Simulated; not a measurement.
**1T (CdI2-type) CdI₂**

The numbers are results of r²SCAN-D4 (PAW), not measurements.

Run with plane-wave cutoff 560 eV, 12×12×6 k mesh (along the axes of the cell as run), Fermi–Dirac smearing 0.01 eV, scalar-relativistic PAW data made under PBE.

Cell (relaxed at this level):

CdI2 is taken in the trigonal space group P-3m1 (No. 164), the CdI2 type structure, Pearson symbol hP3. Cell: a = b = 4.264 Å, c = 6.982 Å, α = β = 90.00°, γ = 120.00°. Cd on 1a sees 6 I at 3.002 Å (octahedral). I on 2d sees 3 Cd at 3.002 Å (trigonal pyramidal). (Neighbours: up to the widest gap in distance over summed covalent radii, below 1.35, at either atom; cation-cation and far metal-metal contacts left out.)

| Quantity | Result |
|---|---|
| bulk modulus B0 | 14.2 GPa |
| band gap | 2.82 eV |
| smallest direct gap on the k points sampled | 3.16 eV |
| Γ–Γ gap | 3.20 eV |

Note: the bulk modulus comes from volumes at which shape and atoms were relaxed.

Spin–orbit coupling is not included; with these elements it can move the gap by several tenths of an eV or more.

Static lattice: no zero-point or thermal effects.

It cost roughly 13 core-minutes of CPU time.
